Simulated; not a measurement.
# doublet [PHF2]+ at 6 levels

Wanted: a comparison of 6 runs (U-revPBE/STO-3G, U-wB97X/STO-3G, UB2PLYP/STO-3G, UCAM-B3LYP/STO-3G, USVWN5/STO-3G, UCCSD/STO-3G) of doublet [PHF2]+. 

The results are computed with an electronic-structure code.

65 further runs of the same task are left out: 6 that didn't finish, 59 set aside as unsound or not needed.

## 1. The system as given

[PHF2]+: 4 atoms, total charge +1, spin state doublet. As SMILES of the parent species, `FPF`. The coordinates come from a GFN2-xTB relaxation. That shape belongs to the parent species and isn't relaxed for this state.

Bond lengths: F1–P2 1.617 Å, P2–F3 1.617 Å, P2–H4 1.418 Å. Angles: F1–P2–F3 94.7°, F1–P2–H4 92.6°, F3–P2–H4 92.6°.

## 2. The energy at U-revPBE/STO-3G (run 1)

input.yaml

```yaml
crystal:
  periodic: [false, false, false]
  atoms:
    - {symbol: F, position_ang: [1.200700, 0.603880, -0.244050]}
    - {symbol: P, position_ang: [-0.020800, -0.433020, -0.460000]}
    - {symbol: F, position_ang: [-1.177160, 0.665480, -0.195640]}
    - {symbol: H, position_ang: [-0.002740, -0.836340, 0.899690]}
basis:
  gaussian:
    orbitals: STO-3G
hamiltonian:
  xc: {name: revPBE}
total_charge: 1
magnetization:
  spin_polarized: true
  initial_magnetization: 1
accuracy: high
```

Command:

```bash
dft run input.yaml --threads 1 --pin off --max-ram 2610MiB --events-out events.jsonl --progress --plain --runs-dir runs
```

Log:

```text
Warning: RAYON_NUM_THREADS=1 ignored (pool sized by the plan → 1); use --threads N
Functional definition: revPBE
  name "revPBE"
  parameter kappa = 1.245
  parameter beta = 0.06672455060314922
  exchange = pbe_x(kappa = kappa, mu = beta*pi^2/3)
  correlation = pbe_c(beta = beta)
361 factors; integrals over basis functions are off by at most 2.7e-8 eV
mean field evaluation 1: about -14535.5873 eV, gradient 2.9e1 eV
mean field evaluation 2: about -14489.1298 eV, gradient 8.7e1 eV
mean field evaluation 4: about -14543.3182 eV, gradient 4.6e0 eV
mean field evaluation 8: about -14543.4660 eV, gradient 1.0e-1 eV
mean field evaluation 16: about -14543.4661 eV, gradient 2.0e-6 eV
mean field evaluation 32: about -14542.7060 eV, gradient 2.1e0 eV
mean field -14543.46606084 eV, -534.4625198207 hartree, gradient 1.4e-8 eV, S^2 0.751451; 3 other end points of the search recorded, 0 dependent functions left out
reference -14543.46606235 eV, -534.4625198762 hartree; 17, 16 occupied and 3, 4 virtual orbitals, 361 factors
Total energy: -14543.46606235 eV, -534.4625198762 hartree
```

It took 2 s on 1 thread of Arm Neoverse V1, shared host; peak memory 0.12 GiB.

## 3. The energy at U-wB97X/STO-3G (run 2)

molecule.yaml

```yaml
crystal:
  periodic: [false, false, false]
  atoms:
    - {symbol: F, position_ang: [1.200700, 0.603880, -0.244050]}
    - {symbol: P, position_ang: [-0.020800, -0.433020, -0.460000]}
    - {symbol: F, position_ang: [-1.177160, 0.665480, -0.195640]}
    - {symbol: H, position_ang: [-0.002740, -0.836340, 0.899690]}
basis:
  gaussian: {orbitals: STO-3G}
total_charge: 1
magnetization: {spin_polarized: true, initial_magnetization: 1}
hamiltonian: {xc: {name: wB97X}}
accuracy: high
```

Command:

```bash
dft run molecule.yaml --threads 1 --pin off --max-ram 2610MiB --events-out events.jsonl --progress --plain --runs-dir runs
```

Log:

```text
Warning: RAYON_NUM_THREADS=1 ignored (pool sized by the plan → 1); use --threads N
Functional definition: wB97X
  name "wB97X"
  parameter omega = 0.3/bohr
  parameter cx = 0.157706
  parameter cx1 = 0.726479
  parameter cx2 = 1.04760
  parameter cx3 = -5.70635
  parameter cx4 = 13.2794
  parameter css1 = -4.33879
  parameter css2 = 18.2308
  parameter css3 = -31.7430
  parameter css4 = 17.2901
  parameter cos1 = 2.37031
  parameter cos2 = -11.3995
  parameter cos3 = 6.58405
  parameter cos4 = -3.78132
  exchange = spin_sum(e_x_unif_sr(omega)*poly(b97_u_x, 1 - cx, cx1, cx2, cx3, cx4)) + cx*exact_x_sr(omega)
      + exact_x_lr(omega)
  correlation = spin_sum(e_c_pw_same_spin*poly(b97_u_same, 1, css1, css2, css3, css4))
      + integral(e_c_pw_opposite_spin*poly(b97_u_opposite, 1, cos1, cos2, cos3, cos4))
361 factors; integrals over basis functions are off by at most 2.7e-8 eV
127 factors; integrals over basis functions are off by at most 8.4e-10 eV
mean field evaluation 1: about -14537.6045 eV, gradient 2.8e1 eV
mean field evaluation 2: about -14538.8843 eV, gradient 3.1e1 eV
mean field evaluation 4: about -14545.2823 eV, gradient 6.1e-1 eV
mean field evaluation 8: about -14545.2859 eV, gradient 7.5e-2 eV
mean field evaluation 16: about -14545.2862 eV, gradient 8.7e-5 eV
mean field -14545.28619269 eV, -534.5294084322 hartree, gradient 8.5e-8 eV, S^2 0.758166; 0 other end points of the search recorded, 0 dependent functions left out
reference -14545.28619166 eV, -534.5294083946 hartree; 17, 16 occupied and 3, 4 virtual orbitals, 361 factors
Total energy: -14545.28619166 eV, -534.5294083946 hartree
```

It took 9.3 s on 1 thread of Arm Neoverse V1, shared host; peak memory 0.38 GiB.

Run 3 isn't shown in full; the table further down has it.

## 4. The energy at UCAM-B3LYP/STO-3G (run 4)

in.yaml

```yaml
crystal:
  periodic: [false, false, false]
  atoms:
    - {symbol: F, position_ang: [1.200700, 0.603880, -0.244050]}
    - {symbol: P, position_ang: [-0.020800, -0.433020, -0.460000]}
    - {symbol: F, position_ang: [-1.177160, 0.665480, -0.195640]}
    - {symbol: H, position_ang: [-0.002740, -0.836340, 0.899690]}
basis:
  gaussian:
    orbitals: STO-3G
accuracy: high
hamiltonian:
  xc: {name: CAM-B3LYP}
magnetization:
  spin_polarized: true
  initial_magnetization: 1
total_charge: 1
```

Command:

```bash
dft run in.yaml --threads 1 --pin off --max-ram 2610MiB --events-out events.jsonl --progress --plain --runs-dir runs
```

Log:

```text
Warning: RAYON_NUM_THREADS=1 ignored (pool sized by the plan → 1); use --threads N
Functional definition: CAM-B3LYP
  name "CAM-B3LYP"
  parameter alpha = 0.19
  parameter beta = 0.46
  parameter omega = 0.33/bohr
  parameter ac = 0.81
  exchange = (1 - alpha - beta)*b88_x + beta*b88_x_sr(omega) + alpha*exact_x + beta*exact_x_lr(omega)
  correlation = (1 - ac)*vwn5_c + ac*lyp_c
361 factors; integrals over basis functions are off by at most 2.7e-8 eV
144 factors; integrals over basis functions are off by at most 1.4e-9 eV
mean field evaluation 1: about -14535.7642 eV, gradient 2.8e1 eV
mean field evaluation 2: about -14531.9386 eV, gradient 4.2e1 eV
mean field evaluation 4: about -14543.5985 eV, gradient 6.7e-1 eV
mean field evaluation 8: about -14543.6046 eV, gradient 5.9e-2 eV
mean field evaluation 16: about -14543.6048 eV, gradient 2.1e-5 eV
mean field -14543.60475063 eV, -534.4676165763 hartree, gradient 5.3e-8 eV, S^2 0.758425; 0 other end points of the search recorded, 0 dependent functions left out
reference -14543.60476015 eV, -534.4676169261 hartree; 17, 16 occupied and 3, 4 virtual orbitals, 361 factors
Total energy: -14543.60476015 eV, -534.4676169261 hartree
```

Run time: 2.3 s. Hardware: 1 thread of Arm Neoverse V1, shared host; peak memory 0.12 GiB.

Run 5 isn't shown in full; the table further down has it.

## 5. A single-point energy at UCCSD/STO-3G (run 6)

input.yaml

```yaml
crystal:
  periodic: [false, false, false]
  atoms:
    - symbol: F
      position_ang: [1.200700, 0.603880, -0.244050]
    - symbol: P
      position_ang: [-0.020800, -0.433020, -0.460000]
    - symbol: F
      position_ang: [-1.177160, 0.665480, -0.195640]
    - symbol: H
      position_ang: [-0.002740, -0.836340, 0.899690]
basis:
  gaussian: {orbitals: STO-3G}
correlation: {method: ccsd, frozen_orbitals: {F: 1, H: 0, P: 5}}
scf: {omitted_lower_state_checks: [cluster_reference, increment]}
accuracy: high
total_charge: 1
magnetization: {spin_polarized: true, initial_magnetization: 1}
```

Command:

```bash
dft run input.yaml --threads 1 --pin off --max-ram 2610MiB --events-out events.jsonl --progress --plain --runs-dir runs
```

Log:

```text
Warning: RAYON_NUM_THREADS=1 ignored (pool sized by the plan → 1); use --threads N
[... 13 lines left out ...]
7 core orbitals not correlated: weight in the atoms' cores, before any rotation towards them, 1.000 or more for the frozen orbitals, at most 0.000 for the correlated occupied ones
[... 33 lines left out ...]
Total energy: -14513.97555748 eV, -533.3787638114 hartree
Checks for a lower state left out: cluster_reference, increment
```

Wall time 0.4 s (1 thread of Arm Neoverse V1, shared host).

## 6. Overview of the runs

```tsv
run	level	frozen core orbitals	energy (Eh)	⟨S²⟩	wall time
1	U-revPBE/STO-3G	–	-534.462520	0.751	2 s
2	U-wB97X/STO-3G	–	-534.529408	0.758	9.3 s
3	UB2PLYP/STO-3G	7	-534.199109	0.769	2.8 s
4	UCAM-B3LYP/STO-3G	–	-534.467617	0.758	2.3 s
5	USVWN5/STO-3G	–	-531.983801	0.751	1.2 s
6	UCCSD/STO-3G	7	-533.378764	0.796	0.4 s
```

## 7. What came out

| quantity | value |
| --- | --- |
| run 6: total energy | -533.37876 Eh |
| run 6: correlation energy (7 core orbitals frozen) | -118.6 mEh |
| run 6: ⟨S²⟩ of the reference determinant | 0.796 |
| run 6: T1 diagnostic | 0.035 |

Totals of different functionals can't be ranked against each other. In runs 1, 2, 3, 4, 5, 6 the basis is minimal, so the values are rough. All runs together took 18 s, the longest 9.3 s.
